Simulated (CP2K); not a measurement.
**A workflow on C2H6 (SMILES CC)**

We compute a single-point energy (MP2/ccGRB-D), then a single-point energy, then the energy of C2H6. The setting varied is the overall precision threshold. 

The results are computed with CP2K 2026.2.

3 further runs of the same task are left out: 3 set aside as unsound or not needed.

## Step 1: Starting point

C2H6 has 8 atoms, charge 0, and is taken as a singlet. SMILES: `CC`. Geometry: relaxed at PBE0-D4/def2-TZVP.

Bond lengths: C1–C2 1.519 Å, C1–H3 1.093 Å, C1–H4 1.093 Å, C1–H5 1.093 Å, C2–H6 1.093 Å, C2–H7 1.093 Å, C2–H8 1.093 Å. Some angles: C1–C2–H6 111.4°, C1–C2–H7 111.4°, C1–C2–H8 111.4°, C2–C1–H3 111.4°, C2–C1–H4 111.4°, C2–C1–H5 111.4°, H6–C2–H7 107.5°, H6–C2–H8 107.5°, H7–C2–H8 107.5°, H3–C1–H4 107.5°.

## Step 2: A single-point energy at MP2/ccGRB-D (core potential) (run 4)

Contents of molecule.xyz:

```xyz
8

C     -0.326800     0.132200    -0.672500
C      0.326800    -0.132200     0.672500
H      0.070500    -0.529600    -1.445900
H     -1.407100    -0.025700    -0.629000
H     -0.158600     1.160200    -1.002400
H     -0.070400     0.529600     1.445900
H      1.407100     0.025600     0.628900
H      0.158500    -1.160100     1.002500
```

Contents of qs.inp:

```
&FORCE_EVAL
    METHOD QS
    &DFT
        BASIS_SET_FILE_NAME BASIS_ccGRB_UZH
        POTENTIAL_FILE_NAME POTENTIAL_UZH
        &QS
            METHOD GPW
            EPS_DEFAULT 1.0E-10
        &END QS
        &MGRID
            CUTOFF 400
            REL_CUTOFF 50
            NGRIDS 4
        &END MGRID
        &POISSON
            PERIODIC NONE
            POISSON_SOLVER MULTIPOLE
        &END POISSON
        &SCF
            SCF_GUESS ATOMIC
            EPS_SCF 1.0E-06
            MAX_SCF 150
            ADDED_MOS 10
            &DIAGONALIZATION
                ALGORITHM STANDARD
            &END DIAGONALIZATION
            &MIXING
                METHOD DIRECT_P_MIXING
                ALPHA 0.4
            &END MIXING
        &END SCF
        &XC
            &XC_FUNCTIONAL NONE
            &END XC_FUNCTIONAL
            &HF
                FRACTION 1
                &SCREENING
                    EPS_SCHWARZ 1.0E-09
                &END SCREENING
                &MEMORY
                    MAX_MEMORY 1750
                &END MEMORY
            &END HF
            &WF_CORRELATION
                &MP2
                    METHOD DIRECT_CANONICAL
                &END MP2
                MEMORY 1500
            &END WF_CORRELATION
        &END XC
        &PRINT
            &MOMENTS
                PERIODIC F
                REFERENCE COM
                MAX_MOMENT 1
            &END MOMENTS
            &MO ON
                ENERGIES T
                OCCUPATION_NUMBERS T
                NDIGITS 6
                &EACH
                    QS_SCF 0
                &END EACH
                ADD_LAST NUMERIC
            &END MO
            &HIRSHFELD OFF
            &END HIRSHFELD
        &END PRINT
    &END DFT
    &SUBSYS
        &CELL
            ABC 9.8 9.3 9.9
            PERIODIC NONE
        &END CELL
        &TOPOLOGY
            COORD_FILE_NAME molecule.xyz
            COORD_FILE_FORMAT XYZ
            &CENTER_COORDINATES
            &END CENTER_COORDINATES
        &END TOPOLOGY
        &KIND C
            BASIS_SET ccGRB-D-q4
            POTENTIAL GTH-PBE0-q4
        &END KIND
        &KIND H
            BASIS_SET ccGRB-D-q1
            POTENTIAL GTH-PBE0-q1
        &END KIND
    &END SUBSYS
&END FORCE_EVAL

&GLOBAL
    PROJECT qs
    RUN_TYPE ENERGY
    PRINT_LEVEL MEDIUM
&END GLOBAL
```

Run with:

```
OMP_NUM_THREADS=2 cp2k.psmp -i qs.inp -o qs.out
```

Output, shortened:

```text
CP2K| version string:                                       CP2K version 2026.2
[...]
 GLOBAL| Method name                                                        CP2K
[...]
 GLOBAL| Run type                                                         ENERGY
[...]
 DFT| Spin restricted Kohn-Sham (RKS) calculation                            RKS
 DFT| Multiplicity                                                             1
[...]
 DFT| Charge                                                                   0
[...]
 QS| Method:                                                                 GPW
[...]
 QS| Density cutoff [a.u.]:                                                200.0
[...]
 QS| Relative density cutoff [a.u.]:                                        25.0
[...]
                             - Atoms:                                          8
[...]
                             - Spherical basis functions:                     56
[...]
 Number of electrons:                                                         14
[...]
     1 P_Mix/Diag. 0.40E+00    0.8     1.07891927       -14.5614030043 -1.46E+01
[...]
    13 DIIS/Diag.  0.10E-05    0.5     0.00000047       -14.4885370195 -2.65E-11
  *** SCF run converged in    13 steps ***
[...]
  Overlap energy of the core charge distribution:               0.00000198998420
  Self energy of the core charge distribution:                -34.98014317587322
  Core Hamiltonian energy:                                     11.11976520615552
  Hartree energy:                                              14.60359758064100
  Exchange-correlation energy:                                  0.00000000000000
  Hartree-Fock Exchange energy:                                -5.23175862044645
  Total energy:                                               -14.48853701953894
[...]
                     Mulliken Population Analysis
 #  Atom  Element  Kind  Atomic population                           Net charge
       1     C        1          4.088001                             -0.088001
       2     C        1          4.088001                             -0.088001
       3     H        2          0.970647                              0.029353
       4     H        2          0.970673                              0.029327
       5     H        2          0.970677                              0.029323
       6     H        2          0.970649                              0.029351
       7     H        2          0.970674                              0.029326
       8     H        2          0.970679                              0.029321
 # Total charge                             14.000000                  0.000000
[...]
  Dipole moment [Debye]
    X= -0.1972507E-04 Y= -0.2997704E-04 Z=  0.6345157E-04  Total=      0.0000729
[...]
 ENERGY| Total FORCE_EVAL ( QS ) energy [hartree]            -14.781609479096534
[...]
```

It took 11 s on 2 threads of Intel Xeon Platinum 8259CL at 2.50GHz (Skylake/Cascade Lake), shared host; peak memory 0.86 GiB.

## Step 3: The energy at MP2/ccGRB-D (core potential) (run 5)

molecule.xyz is that of step 2.

Contents of qs.inp:

```
&GLOBAL
   PROJECT_NAME qs
   RUN_TYPE ENERGY
   PRINT_LEVEL MEDIUM
&END GLOBAL

&FORCE_EVAL
   METHOD QS
   &DFT
      BASIS_SET_FILE_NAME BASIS_ccGRB_UZH
      POTENTIAL_FILE_NAME POTENTIAL_UZH
      &QS
         METHOD GPW
         EPS_DEFAULT 1.0E-12
      &END QS
      &MGRID
         CUTOFF 400
         REL_CUTOFF 50
         NGRIDS 4
      &END MGRID
      &POISSON
         PERIODIC NONE
         POISSON_SOLVER MULTIPOLE
      &END POISSON
      &SCF
         SCF_GUESS ATOMIC
         EPS_SCF 1.0E-06
         MAX_SCF 150
         ADDED_MOS 10
         &DIAGONALIZATION
            ALGORITHM STANDARD
         &END DIAGONALIZATION
         &MIXING
            METHOD DIRECT_P_MIXING
            ALPHA 0.4
         &END MIXING
      &END SCF
      &XC
         &XC_FUNCTIONAL NONE
         &END XC_FUNCTIONAL
         &HF
            FRACTION 1
            &SCREENING
               EPS_SCHWARZ 1.0E-09
            &END SCREENING
            &MEMORY
               MAX_MEMORY 1750
            &END MEMORY
         &END HF
         &WF_CORRELATION
            &MP2
               METHOD DIRECT_CANONICAL
            &END MP2
            MEMORY 1500
         &END WF_CORRELATION
      &END XC
      &PRINT
         &MOMENTS
            PERIODIC F
            REFERENCE COM
            MAX_MOMENT 1
         &END MOMENTS
         &MO ON
            ENERGIES T
            OCCUPATION_NUMBERS T
            NDIGITS 6
            &EACH
               QS_SCF 0
            &END EACH
            ADD_LAST NUMERIC
         &END MO
         &HIRSHFELD OFF
         &END HIRSHFELD
      &END PRINT
   &END DFT
   &SUBSYS
      &CELL
         ABC 9.8 9.3 9.9
         PERIODIC NONE
      &END CELL
      &TOPOLOGY
         COORD_FILE_NAME molecule.xyz
         COORD_FILE_FORMAT XYZ
         &CENTER_COORDINATES
         &END CENTER_COORDINATES
      &END TOPOLOGY
      &KIND C
         BASIS_SET ccGRB-D-q4
         POTENTIAL GTH-PBE0-q4
      &END KIND
      &KIND H
         BASIS_SET ccGRB-D-q1
         POTENTIAL GTH-PBE0-q1
      &END KIND
   &END SUBSYS
&END FORCE_EVAL
```

Run with:

```
OMP_NUM_THREADS=2 cp2k.psmp -i qs.inp > qs.out 2>&1
```

Output, shortened:

```text
CP2K| version string:                                       CP2K version 2026.2
[...]
 GLOBAL| Method name                                                        CP2K
[...]
 GLOBAL| Run type                                                         ENERGY
[...]
 DFT| Spin restricted Kohn-Sham (RKS) calculation                            RKS
 DFT| Multiplicity                                                             1
[...]
 DFT| Charge                                                                   0
[...]
 QS| Method:                                                                 GPW
[...]
 QS| Density cutoff [a.u.]:                                                200.0
[...]
 QS| Relative density cutoff [a.u.]:                                        25.0
[...]
                             - Atoms:                                          8
[...]
                             - Spherical basis functions:                     56
[...]
 Number of electrons:                                                         14
[...]
     1 P_Mix/Diag. 0.40E+00    0.8     1.07891928       -14.5614030029 -1.46E+01
[...]
    13 DIIS/Diag.  0.10E-05    0.5     0.00000047       -14.4885370157 -2.68E-11
  *** SCF run converged in    13 steps ***
[...]
  Overlap energy of the core charge distribution:               0.00000198998420
  Self energy of the core charge distribution:                -34.98014317587322
  Core Hamiltonian energy:                                     11.11976520976499
  Hartree energy:                                              14.60359758084688
  Exchange-correlation energy:                                  0.00000000000000
  Hartree-Fock Exchange energy:                                -5.23175862037868
  Total energy:                                               -14.48853701565582
[...]
  Dipole moment [Debye]
    X= -0.1972506E-04 Y= -0.2997704E-04 Z=  0.6345157E-04  Total=      0.0000729
[...]
 ENERGY| Total FORCE_EVAL ( QS ) energy [hartree]            -14.781609475282579
[...]
```

It took 11 s on 2 threads of Intel Xeon Platinum 8259CL at 2.50GHz (Skylake/Cascade Lake), shared host; peak memory 0.86 GiB.

## Step 4: The energy at MP2/ccGRB-D (core potential) (run 6)

molecule.xyz is that of step 3.

Contents of run.inp:

```
&GLOBAL
    PROJECT_NAME run
    RUN_TYPE ENERGY
    PRINT_LEVEL MEDIUM
&END GLOBAL
&FORCE_EVAL
    METHOD QS
    &DFT
        BASIS_SET_FILE_NAME BASIS_ccGRB_UZH
        POTENTIAL_FILE_NAME POTENTIAL_UZH
        CHARGE 0
        MULTIPLICITY 1
        &QS
            METHOD GPW
            EPS_DEFAULT 1.0E-14
        &END QS
        &MGRID
            CUTOFF 400
            REL_CUTOFF 50
            NGRIDS 4
        &END MGRID
        &POISSON
            PERIODIC NONE
            POISSON_SOLVER MULTIPOLE
        &END POISSON
        &SCF
            SCF_GUESS ATOMIC
            EPS_SCF 1.0E-06
            MAX_SCF 150
            ADDED_MOS 10
            &DIAGONALIZATION
                ALGORITHM STANDARD
            &END DIAGONALIZATION
            &MIXING
                METHOD DIRECT_P_MIXING
                ALPHA 0.4
            &END MIXING
        &END SCF
        &XC
            &XC_FUNCTIONAL NONE
            &END XC_FUNCTIONAL
            &HF
                FRACTION 1
                &SCREENING
                    EPS_SCHWARZ 1.0E-09
                    SCREEN_ON_INITIAL_P F
                &END SCREENING
                &INTERACTION_POTENTIAL
                    POTENTIAL_TYPE COULOMB
                &END INTERACTION_POTENTIAL
                &MEMORY
                    MAX_MEMORY 1750
                &END MEMORY
            &END HF
            &WF_CORRELATION
                &MP2
                    METHOD DIRECT_CANONICAL
                &END MP2
                MEMORY 1500
            &END WF_CORRELATION
        &END XC
        &PRINT
            &MOMENTS
                PERIODIC F
                REFERENCE COM
                MAX_MOMENT 1
            &END MOMENTS
            &MO ON
                ENERGIES T
                OCCUPATION_NUMBERS T
                NDIGITS 6
                &EACH
                    QS_SCF 0
                &END EACH
                ADD_LAST NUMERIC
            &END MO
            &HIRSHFELD OFF
            &END HIRSHFELD
        &END PRINT
    &END DFT
    &SUBSYS
        &CELL
            ABC [angstrom] 9.8 9.3 9.9
            PERIODIC NONE
        &END CELL
        &TOPOLOGY
            COORD_FILE_NAME molecule.xyz
            COORD_FILE_FORMAT XYZ
            &CENTER_COORDINATES
            &END CENTER_COORDINATES
        &END TOPOLOGY
        &KIND C
            BASIS_SET ccGRB-D-q4
            POTENTIAL GTH-PBE0-q4
        &END KIND
        &KIND H
            BASIS_SET ccGRB-D-q1
            POTENTIAL GTH-PBE0-q1
        &END KIND
    &END SUBSYS
&END FORCE_EVAL
```

Run with:

```
OMP_NUM_THREADS=2 cp2k.psmp -i run.inp > run.out 2>&1
```

Output, shortened:

```text
CP2K| version string:                                       CP2K version 2026.2
[...]
 GLOBAL| Method name                                                        CP2K
[...]
 GLOBAL| Run type                                                         ENERGY
[...]
 DFT| Spin restricted Kohn-Sham (RKS) calculation                            RKS
 DFT| Multiplicity                                                             1
[...]
 DFT| Charge                                                                   0
[...]
 QS| Method:                                                                 GPW
[...]
 QS| Density cutoff [a.u.]:                                                200.0
[...]
 QS| Relative density cutoff [a.u.]:                                        25.0
[...]
                             - Atoms:                                          8
[...]
                             - Spherical basis functions:                     56
[...]
 Number of electrons:                                                         14
[...]
     1 P_Mix/Diag. 0.40E+00    0.9     1.07891927       -14.5614030025 -1.46E+01
[...]
    13 DIIS/Diag.  0.10E-05    0.5     0.00000047       -14.4885370155 -2.66E-11
  *** SCF run converged in    13 steps ***
[...]
  Overlap energy of the core charge distribution:               0.00000198998420
  Self energy of the core charge distribution:                -34.98014317587322
  Core Hamiltonian energy:                                     11.11976520956425
  Hartree energy:                                              14.60359758119432
  Exchange-correlation energy:                                  0.00000000000000
  Hartree-Fock Exchange energy:                                -5.23175862036478
  Total energy:                                               -14.48853701549522
[...]
  Dipole moment [Debye]
    X= -0.1972506E-04 Y= -0.2997704E-04 Z=  0.6345157E-04  Total=      0.0000729
[...]
 ENERGY| Total FORCE_EVAL ( QS ) energy [hartree]            -14.781609475117969
[...]
```

Wall time 11 s (2 threads of Intel Xeon Platinum 8259CL at 2.50GHz (Skylake/Cascade Lake), shared host); peak memory 0.86 GiB.

## Step 5: What came out

| quantity | value |
| --- | --- |
| run 4, MP2/ccGRB-D: total energy | -14.78161 Eh |
| run 4, MP2/ccGRB-D: dipole moment (of the density that the program reports) | 0.00 D |
| run 4, MP2/ccGRB-D: HOMO energy (Hartree–Fock orbitals) | -13.23 eV |
| run 4, MP2/ccGRB-D: LUMO energy (Hartree–Fock orbitals) | 5.57 eV |
| run 4, MP2/ccGRB-D: HOMO–LUMO gap (Hartree–Fock orbitals) | 18.81 eV |
| run 4, MP2/ccGRB-D: correlation energy | -293.1 mEh |
